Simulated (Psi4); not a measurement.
# wB97M-V/cc-pVDZ (sweep point 7) run of CH4O (methanol)

What is the vertical ionisation energy of CH4O (methanol) at wB97M-V/cc-pVDZ (sweep point 7)? 

The results are computed with Psi4 1.11.

4 further runs of the same task are left out: 4 set aside as unsound or not needed.

## (1) The structure to begin with

CH4O: 6 atoms, total charge 0, spin state singlet. SMILES: `CO`. Geometry: relaxed at PBE0-D4/def2-TZVP.

Bond lengths: C1–O2 1.409 Å, C1–H3 1.090 Å, C1–H4 1.097 Å, C1–H5 1.097 Å, O2–H6 0.959 Å. Angles: C1–O2–H6 108.5°, O2–C1–H3 107.0°, O2–C1–H4 112.4°, O2–C1–H5 112.4°, H3–C1–H4 108.1°, H3–C1–H5 108.1°, H4–C1–H5 108.6°.

## (2) A single-point energy at wB97M-V/cc-pVDZ (sweep point 7)

ch4o.dat

```
memory 1.6 GB

molecule system {
  0 1
  C     -0.088400    -0.207400    -0.275700
  O     -0.165000     0.316500     1.030100
  H     -0.864700    -0.968400    -0.360900
  H      0.878800    -0.683600    -0.479200
  H     -0.272700     0.554400    -1.043400
  H      0.512100     0.988500     1.129100
  symmetry c1
}

set {
  basis                cc-pVDZ
  puream               true
  scf_type             pk
  dft_radial_points    150
  dft_spherical_points 974
}

e, wfn = energy('wb97m-v', return_wfn=True)
```

Launch:

```console
$ psi4 -i ch4o.dat -o ch4o.out -n 1
```

ch4o.out:

```text
[...]
  Running in c1 symmetry.
[...]
  Nuclear repulsion =   40.458002606553038
[...]
  Multiplicity = 1
[...]
  Nalpha       = 9
  Nbeta        = 9
[...]
    Number of basis functions: 48
[...]
   @RKS iter   1:  -115.56167715927025   -4.28239e-01   9.82143e-03 ADIIS/DIIS
[...]
   @RKS iter   8:  -115.66361724646593   -7.37096e-09   3.25472e-07 DIIS
[...]
    Orbital Energies [Eh]
    ---------------------
    Doubly Occupied:
       1A    -19.331477     2A    -10.391448     3A     -1.138098
       4A     -0.793144     5A     -0.606203     6A     -0.537721
       7A     -0.520950     8A     -0.426510     9A     -0.365375
[...]
  @RKS Final Energy:  -115.66361724646593
   => Energetics <=
    Nuclear Repulsion Energy =             40.4580026065530376
    One-Electron Energy =                -237.2468707838550586
    Two-Electron Energy =                  91.9586636481868140
    DFT Exchange-Correlation Energy =     -10.9071550446650285
    Empirical Dispersion Energy =           0.0000000000000000
    VV10 Nonlocal Energy =                  0.0737423273143068
    Total Energy =                       -115.6636172464659325
[...]
 Multipole Moments:
 ------------------------------------------------------------------------------------
     Multipole            Electronic (a.u.)      Nuclear  (a.u.)        Total (a.u.)
 ------------------------------------------------------------------------------------
 L = 1.  Multiply by 2.5417464519 to convert [e a0] to [Debye]
 Dipole X            :         -0.2202769            0.6406786            0.4204017
 Dipole Y            :          0.6003319           -0.3895885            0.2107434
 Dipole Z            :          1.7655838           -2.1569239           -0.3913401
 Magnitude           :                                                    0.6117986
[...]
```

It took 41 s on 1 thread of AMD EPYC 9R45 (Zen 5), shared host; peak memory 1.3 GiB.

## (3) The doublet cation

ch4o.dat

```
memory 1600 mb

molecule m {
  1 2
  C     -0.088400    -0.207400    -0.275700
  O     -0.165000     0.316500     1.030100
  H     -0.864700    -0.968400    -0.360900
  H      0.878800    -0.683600    -0.479200
  H     -0.272700     0.554400    -1.043400
  H      0.512100     0.988500     1.129100
  symmetry c1
}

set basis cc-pVDZ
set reference uks
set puream true
set scf_type pk
set dft_radial_points 150
set dft_spherical_points 974
set maxiter 150

energy("wb97m-v")
```

Launch:

```console
$ psi4 -i ch4o.dat -o ch4o.out -n 1
```

ch4o.out:

```text
[...]
  Running in c1 symmetry.
[...]
  Nuclear repulsion =   40.458002606553038
[...]
  Multiplicity = 2
[...]
  Nalpha       = 9
  Nbeta        = 8
[...]
    Number of basis functions: 48
[...]
   @UKS iter   1:  -115.23964948559463   -1.06212e-01   4.61692e-03 DIIS/ADIIS
[...]
   @UKS iter   9:  -115.27198245638441   -5.45375e-08   8.73544e-07 DIIS
[...]
   @S^2 Observed:                7.536041472E-01
[...]
    Orbital Energies [Eh]
    ---------------------
    Alpha Occupied:
       1A    -19.801583     2A    -10.702144     3A     -1.564787
       4A     -1.132905     5A     -0.978318     6A     -0.916360
       7A     -0.882950     8A     -0.766507     9A     -0.764641
    Alpha Virtual:
      10A     -0.138825    11A     -0.069011    12A     -0.029410
      13A     -0.025953    14A     -0.007496    15A      0.255017
      16A      0.259857    17A      0.292432    18A      0.357963
      19A      0.443823    20A      0.452495    21A      0.472949
      22A      0.639756    23A      0.647653    24A      0.757174
      25A      0.779302    26A      0.817672    27A      0.980716
[...]
  @UKS Final Energy:  -115.27198245638441
   => Energetics <=
    Nuclear Repulsion Energy =             40.4580026065530376
    One-Electron Energy =                -230.7750856321347328
    Two-Electron Energy =                  85.6709427994657915
    DFT Exchange-Correlation Energy =     -10.6963781591323848
    Empirical Dispersion Energy =           0.0000000000000000
    VV10 Nonlocal Energy =                  0.0705359288638816
    Total Energy =                       -115.2719824563844071
[...]
 Multipole Moments:
 ------------------------------------------------------------------------------------
     Multipole            Electronic (a.u.)      Nuclear  (a.u.)        Total (a.u.)
 ------------------------------------------------------------------------------------
 L = 1.  Multiply by 2.5417464519 to convert [e a0] to [Debye]
 Dipole X            :         -0.0401882            0.6406786            0.6004904
 Dipole Y            :          0.7138832           -0.3895885            0.3242947
 Dipole Z            :          1.6464855           -2.1569239           -0.5104384
 Magnitude           :                                                    0.8522342
[...]
```

Wall time 56 s (1 thread of AMD EPYC 9R45 (Zen 5), shared host); peak memory 1.3 GiB.

## (4) Outcome

Level: wB97M-V/cc-pVDZ (sweep point 7).

| quantity | value |
| --- | --- |
| singlet CH4O: total energy | -115.66362 Eh |
| singlet CH4O: dipole moment | 1.56 D |
| singlet CH4O: HOMO energy | -9.94 eV |
| singlet CH4O: LUMO energy | 3.66 eV |
| singlet CH4O: HOMO–LUMO gap | 13.60 eV |
| doublet cation: total energy | -115.27198 Eh |
| doublet cation: HOMO energy (highest over α and β) | -20.52 eV |
| doublet cation: LUMO energy (lowest over α and β) | -11.32 eV |
| doublet cation: ⟨S²⟩ | 0.754 |
| vertical ionisation energy (to the doublet cation) | 10.657 eV |

What this shows: Removing an electron at fixed nuclei costs 10.66 eV (1028 kJ/mol). −ε(HOMO) before ionisation, 9.94 eV, is 0.71 eV below this ionisation energy.
